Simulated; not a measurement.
**GeH2, triplet along the scale of all distances**

Starting geometry (PBE0/def2-TZVP stationary point for this spin, not checked as a minimum):

```xyz
3

Ge    0.0000   -0.0208    0.0000
H     0.0000    0.7490   -1.3344
H     0.0000    0.7490    1.3344
```

From there all distances are scaled together; atoms are numbered as listed. Energies are in kcal/mol, counted from the starting geometry at the same level.

Basis cc-pVDZ. Only valence electrons are correlated (noble-gas cores and the filled d shells of p-block atoms frozen). Active spaces: valence = (6e, 6o) chosen from the atoms' valence shells. No spin–orbit coupling is included, and no scalar relativity.

For open shells CISD and CISDTQ are restricted-active-space CI with the open shells as a complete middle space. Runs in a small pair space aren't shown, since their orbitals change along the scan. A value is left out where its run failed or describes another state than the reference as far as symmetry and spin tell, or, spin-broken singlets apart, can't be checked.

Full CI is exact within this basis and frozen core; it isn't the basis-set limit.

```csv
scale of all distances,full CI,unpaired electrons (full CI),error CISDTQ,error CASSCF (valence space),error NEVPT2 (valence space),error MRCISD (valence space),error MRCISD+Q (valence space)
0.895,13.7,2.02,0.0,1.1,0.4,-0.2,-0.2
1.000,0.0,2.03,0.0,0.0,0.0,0.0,0.0
1.119,8.4,2.04,0.0,-1.4,-0.6,0.1,0.1
1.287,34.8,2.10,0.0,-3.1,-1.5,0.2,0.2
1.499,65.6,2.26,0.0,-4.2,-2.4,0.1,0.1
1.723,86.8,2.62,0.1,-4.9,-2.9,-0.2,-0.3
1.975,99.9,3.23,0.1,-5.7,-3.3,-0.5,-0.6
2.365,107.2,3.92,0.0,–,–,–,–
```

Unpaired electrons are Σ n²(2−n)² over natural occupations. Errors are those of relative energies. In total energy the starting point itself misses full CI by: CISDTQ 0.0, CASSCF (valence space) 38.8, NEVPT2 (valence space) 11.4, MRCISD (valence space) 1.4, MRCISD+Q (valence space) 0.0 kcal/mol.

Spread of the error over the points with a reference, to 2.365 (largest less smallest): CISDTQ 0.1, MRCISD (valence space) 0.7 (7 of 8 points), MRCISD+Q (valence space) 0.8 (7 of 8 points), NEVPT2 (valence space) 3.7 (7 of 8 points), CASSCF (valence space) 6.8 (7 of 8 points) kcal/mol.

Going outwards, the relative energy of NEVPT2 (valence space) first misses by more than 1.0 kcal/mol at 1.287.

Time and hardware: 176 timed runs behind this (inputs of 3 atoms) needed 0.36 to 57 s of wall time each (median 2 s), on one thread of Arm Neoverse V1. For example: PBE0/cc-pVDZ (8 runs), 1.1 to 13 s each; PBE/cc-pVDZ (8 runs), 0.78 to 12 s each. Launch command: `dft run in.yaml --threads 1 --pin off --events-out ev --progress --plain --max-ram 2393MiB`. Each time covers all that its run computed. The hosts were shared with other jobs. The program was a development build.
